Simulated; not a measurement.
Input file for the program: U-wB97X-V/def2-TZVPP on C2H4 (SMILES C=C), 2S+1 = 1, a spin state set in the input, which need not be the lowest, at the other state's geometry.

Input:
```yaml
crystal:
  periodic: [false, false, false]
  atoms:
    - {symbol: C, position_ang: [-0.72100058, -0.00544280, -0.02011690]}
    - {symbol: C, position_ang: [0.72100058, 0.00544280, 0.02011690]}
    - {symbol: H, position_ang: [-1.28048787, 0.66173140, -0.66959585]}
    - {symbol: H, position_ang: [-1.30570170, -0.68125441, 0.59743764]}
    - {symbol: H, position_ang: [1.31660292, -0.62384236, -0.63503834]}
    - {symbol: H, position_ang: [1.26958665, 0.64336538, 0.70719656]}
basis:
  gaussian:
    orbitals: def2-TZVPP
hamiltonian:
  xc: {name: wB97X-V}
magnetization: {spin_polarized: true, initial_magnetization: 0}
```

The log:

```
WARN dft: RAYON_NUM_THREADS=1 ignored (pool sized by the plan → 1); use --threads N
Functional definition: wB97X-V
integrals: 0.03 GiB planned
596 factors; their error is unknown
integrals: 0.06 GiB planned
162 factors; integrals over basis functions are off by at most 1.0e-5 eV
mean field: 0.49 GiB planned
mean field evaluation 1: about -2129.2531 eV, gradient 2.9e1 eV
mean field evaluation 2: about -2130.3911 eV, gradient 2.4e1 eV
mean field evaluation 4: about -2133.0849 eV, gradient 7.6e-1 eV
mean field evaluation 8: about -2133.0885 eV, gradient 2.7e-1 eV
mean field evaluation 16: about -2133.5213 eV, gradient 4.5e0 eV
mean field evaluation 32: about -2135.7091 eV, gradient 3.3e-1 eV
mean field evaluation 64: about -2134.4510 eV, gradient 8.2e-1 eV
mean field -2135.71114431 eV, -78.4859369165 hartree, gradient 9.7e-6 eV, S^2 1.009947; 4 other end points of the search recorded, 0 dependent functions left out
reference -2135.71114338 eV, -78.4859368821 hartree; 8, 8 occupied and 110, 110 virtual orbitals, 596 factors
Total energy: -2135.71114338 eV, -78.4859368821 hartree
```

The run converged. Its determinant has ⟨S²⟩ = 1.01, a mixture of spin states.

Cost: about 18 core-seconds (a rough figure).
